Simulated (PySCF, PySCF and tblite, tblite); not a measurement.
# C₅H₉+: a path driven as a shift of bonds, and NMR exchange

Aim: the barrier and rate of a shift of bonds in C₅H₉+ (`[CH+]1CCCC1`), and what it does to NMR lines.

Programs: PySCF 2.14.0 with density-fitted response routines of our own, and tblite 0.8.0. All values are computed, except where a source is named. Atoms count from 0 throughout.

### Step 1. The starting structure

14 atoms, charge 1, multiplicity 1; geometry from: force field or distance geometry start.

Bonds of the start (Å): C0–C1 1.49, C0–C4 1.50, C0–H5 1.07, C1–C2 1.51, C1–H6 1.09, C1–H7 1.11, C2–C3 1.53, C2–H8 1.10, C2–H9 1.10, C3–C4 1.51, C3–H10 1.09, C3–H11 1.11, C4–H12 1.09, C4–H13 1.09.

### Step 2. GFN2-xTB relaxation, start minimum

Job settings and geometry (Å):

```
{"job": {"xc": "GFN2-xTB", "basis": "xTB", "kind": "relax"}, "charge": 1, "multiplicity": 1}
C      1.303500     0.249300    -0.013300
C      0.702000    -1.085400     0.259400
C     -0.742600    -0.913800    -0.127400
C     -1.037100     0.569100     0.133400
C      0.240600     1.272800    -0.273100
H      2.350100     0.458100    -0.023800
H      1.190400    -1.877400    -0.314700
H      0.805400    -1.314700     1.339700
H     -1.413900    -1.576200     0.429700
H     -0.885100    -1.126500    -1.194600
H     -1.915200     0.922000    -0.406400
H     -1.223600     0.712700     1.214400
H      0.219100     1.519900    -1.337300
H      0.405800     2.189600     0.291700
```

Launch:

```console
OMP_NUM_THREADS=1 python ens_run.py task.json out
```

One launch serves the whole session.

What it wrote:

```text
step      E/eV     max force
  0    -402.68098    2.301
  1    -402.82077    0.663
  2    -402.85231    0.517
  3    -402.88771    0.374
  4    -402.90272    0.301
  5    -402.91324    0.214
  6    -402.91830    0.187
  7    -402.92389    0.156
  8    -402.92676    0.117
  9    -402.92835    0.076
 10    -402.92941    0.083
 11    -402.93056    0.123
 12    -402.93162    0.118
 13    -402.93239    0.071
 14    -402.93297    0.062
 15    -402.93346    0.054
 16    -402.93381    0.069
 17    -402.93403    0.048
 18    -402.93419    0.031
 19    -402.93435    0.029
 20    -402.93448    0.034
 21    -402.93457    0.028
 22    -402.93465    0.025
 23    -402.93478    0.034
 24    -402.93500    0.049
 25    -402.93529    0.057
 26    -402.93557    0.049
 27    -402.93579    0.036
 28    -402.93602    0.041
 29    -402.93633    0.059
 30    -402.93669    0.057
 31    -402.93695    0.033
 32    -402.93709    0.025
 33    -402.93718    0.023
 34    -402.93727    0.029
 35    -402.93737    0.027
 36    -402.93743    0.017
 37    -402.93747    0.013
 38    -402.93749    0.015
 39    -402.93751    0.010
 40    -402.93752    0.006
 41    -402.93753    0.005
 42    -402.93753    0.004
 43    -402.93753    0.003
 44    -402.93753    0.002
```

The energy fell by 0.257 eV, and the atoms moved 0.09 Å (root mean square).

### Step 3. Relaxed scan, to the middle

Job settings and geometry (Å):

```
{"job": {"xc": "GFN2-xTB", "basis": "xTB", "coordinate": [["d", [2, 1], 1], ["d", [2, 0], -1]], "kind": "drive"}, "charge": 1, "multiplicity": 1}
C      1.266694     0.247895    -0.012768
C      0.712357    -1.056112     0.177533
C     -0.788864    -0.927570    -0.108153
C     -1.078250     0.562289     0.122063
C      0.258589     1.246099    -0.189631
H      2.329086     0.455894    -0.022047
H      1.243241    -1.864826    -0.336515
H      0.893052    -1.289794     1.244802
H     -1.395198    -1.569826     0.524011
H     -0.980422    -1.203078    -1.145937
H     -1.892997     0.926357    -0.497106
H     -1.341286     0.748887     1.163977
H      0.319106     1.525860    -1.259454
H      0.454213     2.197451     0.317057
```

What it wrote:

```text
point  coordinate     E/eV
  0     -0.735     -402.86762
  1     -0.610     -402.63639
  2     -0.333     -402.31934
  3     -0.173     -402.31985
  4     -0.021     -402.28477
```

The highest point is number 4, 13.4 kcal/mol above the first.

### Step 4. Relaxed scan, from the middle, back

Job settings and geometry (Å):

```
{"job": {"xc": "GFN2-xTB", "basis": "xTB", "coordinate": [["d", [2, 1], 1], ["d", [2, 0], -1]], "kind": "drive"}, "charge": 1, "multiplicity": 1}
C      0.947861     0.032654    -0.384747
C      0.906919    -1.009557     0.557965
C     -0.534292    -0.803876    -0.287036
C     -1.091651     0.593629     0.076434
C      0.256723     1.320750    -0.044880
H      1.483827    -0.089371    -1.319023
H      1.406395    -1.944816     0.350400
H      0.739958    -0.791791     1.603986
H     -1.038309    -1.627876     0.232600
H     -0.600628    -1.080909    -1.343475
H     -1.834806     0.936734    -0.638394
H     -1.522520     0.625691     1.074704
H      0.298620     2.057509    -0.842319
H      0.609951     1.779578     0.876822
```

What it wrote:

```text
point  coordinate     E/eV
  0     -0.132     -402.31675
  1     -0.224     -402.32244
  2     -0.323     -402.31604
  3     -0.524     -402.45733
  4     -0.636     -402.69093
  5     -0.711     -402.83248
  6     -0.776     -402.91137
  7     -0.835     -402.93561
```

The highest point is number 2, 0.0 kcal/mol above the first.

### Step 5. Relaxed scan, from the middle, on

job is that of step 4.

What it wrote:

```text
point  coordinate     E/eV
  0      0.055     -402.24609
  1      0.152     -402.17763
  2      0.252     -402.09350
  3      0.352     -401.98983
  4      0.455     -401.87224
  5      0.565     -401.74348
  6      0.683     -401.62105
  7      0.808     -401.52906
```

The highest point is number 7, 16.5 kcal/mol above the first.

### Step 6. Nudged elastic band, leg 1

Job settings and geometry (Å):

```
{"job": {"xc": "GFN2-xTB", "basis": "xTB", "kind": "neb"}, "charge": 1, "multiplicity": 1}
C      1.267103     0.260363    -0.038103
C      0.730273    -1.050804     0.153091
C     -0.776336    -0.937691    -0.110007
C     -1.078773     0.547486     0.133481
C      0.245455     1.248162    -0.194077
H      2.326893     0.479793    -0.061736
H      1.262509    -1.850653    -0.373187
H      0.929056    -1.288312     1.216308
H     -1.366464    -1.590309     0.526987
H     -0.980019    -1.209005    -1.146629
H     -1.906917     0.906410    -0.470805
H     -1.327659     0.724765     1.180474
H      0.286869     1.534477    -1.263039
H      0.437859     2.198776     0.315229
```

What it wrote:

```text
image   E - E0 / eV
  0       0.0000
  1       0.0148
  2       0.0557
  3       0.1744
  4       0.4090
  5       0.6197
  6       0.6136
```

The highest point is number 5, 14.3 kcal/mol above the first.

### Step 7. Saddle search, leg 1

Job settings and geometry (Å):

```
{"job": {"xc": "GFN2-xTB", "basis": "xTB", "kind": "saddle"}, "charge": 1, "multiplicity": 1}
C      1.085087     0.111632    -0.332056
C      0.813755    -1.010621     0.498447
C     -0.597801    -0.880655    -0.213638
C     -1.067780     0.558133     0.118378
C      0.263512     1.308068    -0.084960
H      1.710730     0.019918    -1.215653
H      1.356297    -1.926551     0.293108
H      0.672248    -0.837502     1.560772
H     -1.205305    -1.678630     0.220552
H     -0.583184    -1.061155    -1.293357
H     -1.837050     0.902712    -0.567059
H     -1.453390     0.630637     1.133634
H      0.256058     2.003753    -0.920493
H      0.586821     1.860262     0.802323
```

What it wrote:

```text
step      E/eV     max force
  0    -402.31778   0.0542
  1    -402.31937   0.0253
  2    -402.31945   0.0041
lowest wavenumbers (cm-1): -218.8 185.5 416.3 538.4 671.1 799.9
```

Point group C1; 1 imaginary mode, 219i cm⁻¹, carried by C0, H5, C2, C1. Steps downhill from it reached both ends.

### Step 8. DFT refinement, start: B3LYP-D3(BJ)/def2-SVP

Job settings and geometry (Å):

```
{"job": {"xc": "B3LYP", "basis": "def2-SVP", "kind": "refine"}, "charge": 1, "multiplicity": 1}
C      1.266694     0.247895    -0.012768
C      0.712357    -1.056112     0.177533
C     -0.788864    -0.927570    -0.108153
C     -1.078250     0.562289     0.122063
C      0.258589     1.246099    -0.189631
H      2.329086     0.455894    -0.022047
H      1.243241    -1.864826    -0.336515
H      0.893052    -1.289794     1.244802
H     -1.395198    -1.569826     0.524011
H     -0.980422    -1.203078    -1.145937
H     -1.892997     0.926357    -0.497106
H     -1.341286     0.748887     1.163977
H      0.319106     1.525860    -1.259454
H      0.454213     2.197451     0.317057
```

What it wrote:

```text
step      E/eV     max force
  0     -5320.00133   0.8114
  1     -5320.09217   0.1861
  2     -5320.09404   0.1767
  3     -5320.09660   0.0835
  4     -5320.09696   0.0129
```

Run time: 37 s. Hardware: 1 thread of Arm Neoverse V1, shared host; peak memory 0.55 GiB.

Relaxing gained 0.096 eV and moved the atoms by 0.09 Å on average (rms).

**DFT refinement, saddle of leg 1: B3LYP-D3(BJ)/def2-SVP**

Job settings and geometry (Å):

```
{"job": {"xc": "B3LYP", "basis": "def2-SVP", "kind": "refine"}, "charge": 1, "multiplicity": 1}
C      1.077641     0.103296    -0.325850
C      0.809635    -1.012855     0.511960
C     -0.589768    -0.869079    -0.228399
C     -1.067616     0.557897     0.132571
C      0.259046     1.307408    -0.093349
H      1.713898     0.006989    -1.200765
H      1.351394    -1.930467     0.312804
H      0.653043    -0.838698     1.571915
H     -1.196191    -1.684858     0.176075
H     -0.563816    -1.025034    -1.312193
H     -1.857633     0.906150    -0.527514
H     -1.425813     0.615065     1.158427
H      0.243266     1.980102    -0.948642
H      0.592912     1.884083     0.772961
```

What it wrote:

```text
step      E/eV     max force
  0     -5319.37562   1.1765
  1     -5319.44331   0.6679
  2     -5319.44955   0.4527
  3     -5319.41160   0.5438
  4     -5319.44794   0.3533
  5     -5319.45846   0.3757
  6     -5319.45407   0.7212
  7     -5319.46728   0.1870
  8     -5319.47032   0.1730
  9     -5319.46380   0.1974
 10     -5319.46397   0.3551
 11     -5319.46879   0.1337
 12     -5319.47185   0.0990
 13     -5319.47071   0.2721
 14     -5319.46810   0.1168
 15     -5319.46732   0.1038
 16     -5319.46499   0.1381
 17     -5319.46183   0.1121
 18     -5319.45979   0.1122
 19     -5319.45659   0.1574
 20     -5319.45942   0.1368
 21     -5319.45845   0.1325
 22     -5319.45540   0.2404
 23     -5319.45695   0.0656
 24     -5319.45401   0.0886
```

Run time: 3.2 min. Hardware: 1 thread of Arm Neoverse V1, shared host; peak memory 0.55 GiB.

Why it failed: The run ended before it met its thresholds. Numbers from the part that failed are no properties of the molecule.

### Step 9. Shieldings, start: PBE/pcSseg-1

Job settings and geometry (Å):

```
{"job": {"kind": "nmr", "xc": "PBE", "basis": "pcSseg-1", "pop": false}, "charge": 1, "multiplicity": 1}
C      1.266694     0.247895    -0.012768
C      0.712357    -1.056112     0.177533
C     -0.788864    -0.927570    -0.108153
C     -1.078250     0.562289     0.122063
C      0.258589     1.246099    -0.189631
H      2.329086     0.455894    -0.022047
H      1.243241    -1.864826    -0.336515
H      0.893052    -1.289794     1.244802
H     -1.395198    -1.569826     0.524011
H     -0.980422    -1.203078    -1.145937
H     -1.892997     0.926357    -0.497106
H     -1.341286     0.748887     1.163977
H      0.319106     1.525860    -1.259454
H      0.454213     2.197451     0.317057
```

What it wrote:

```text
coarse grid: 11016 points
cycle   1  E = -195.2261891924  dE =  6.755e-01  |g| = 4.713e-01  |ddm| = 3.226e+00
cycle   2  E = -195.0655200337  dE =  1.607e-01  |g| = 9.041e-01  |ddm| = 1.220e+00
cycle   3  E = -195.2818788324  dE = -2.164e-01  |g| = 1.212e-01  |ddm| = 8.314e-01
cycle   4  E = -195.2853956903  dE = -3.517e-03  |g| = 5.271e-02  |ddm| = 1.309e-01
cycle   5  E = -195.2861092787  dE = -7.136e-04  |g| = 9.569e-03  |ddm| = 5.152e-02
cycle   6  E = -195.2861288387  dE = -1.956e-05  |g| = 2.669e-03  |ddm| = 1.021e-02
cycle   7  E = -195.2861304342  dE = -1.595e-06  |g| = 5.837e-04  |ddm| = 2.306e-03
final grid: 104392 points
cycle   8  E = -195.3280136850  dE = -2.878e-05  |g| = 1.254e-02  |ddm| = 3.353e-02
cycle   9  E = -195.3279541531  dE =  5.953e-05  |g| = 1.974e-02  |ddm| = 2.525e-02
cycle  10  E = -195.3280547980  dE = -1.006e-04  |g| = 1.160e-03  |ddm| = 1.618e-02
cycle  11  E = -195.3280550612  dE = -2.632e-07  |g| = 5.078e-04  |ddm| = 1.318e-03
cycle  12  E = -195.3280551274  dE = -6.624e-08  |g| = 4.896e-05  |ddm| = 3.788e-04
cycle  13  E = -195.3280551278  dE = -3.713e-10  |g| = 3.224e-05  |ddm| = 6.567e-05
cycle  14  E = -195.3280551280  dE = -2.672e-10  |g| = 1.579e-06  |ddm| = 2.837e-05
converged SCF energy = -195.3280551280

GIAO shielding tensors (ppm)
atom      isotropic    diamagn.    paramagn.     s11        s22        s33       span
  0 C     -152.966     258.564    -411.529   -360.906   -229.313    131.323    492.229
  1 C      103.064     255.010    -151.945     66.407    105.770    137.016     70.609
  2 C      150.207     248.700     -98.493    111.251    168.314    171.056     59.804
  3 C      150.185     248.697     -98.512    111.165    168.319    171.070     59.905
  4 C      103.052     255.005    -151.953     66.390    105.772    136.994     70.604
  5 H       18.255      29.397     -11.141      7.815     22.607     24.343     16.528
  6 H       26.190      27.487      -1.297     22.461     25.304     30.803      8.342
  7 H       26.843      27.512      -0.669     21.911     25.630     32.987     11.076
  8 H       28.232      28.937      -0.705     23.986     26.574     34.138     10.152
  9 H       29.003      29.877      -0.874     24.225     27.552     35.233     11.008
 10 H       28.232      28.936      -0.705     23.985     26.574     34.136     10.151
 11 H       29.003      29.881      -0.878     24.225     27.551     35.232     11.007
 12 H       26.844      27.506      -0.662     21.912     25.629     32.990     11.079
 13 H       26.189      27.490      -1.301     22.465     25.304     30.799      8.334
```

Wall time 16 s (1 thread of Arm Neoverse V1, shared host); peak memory 0.51 GiB.

This run: HOMO -12.95 eV, LUMO -10.16 eV.

(Part 1 of 2 ends here.)
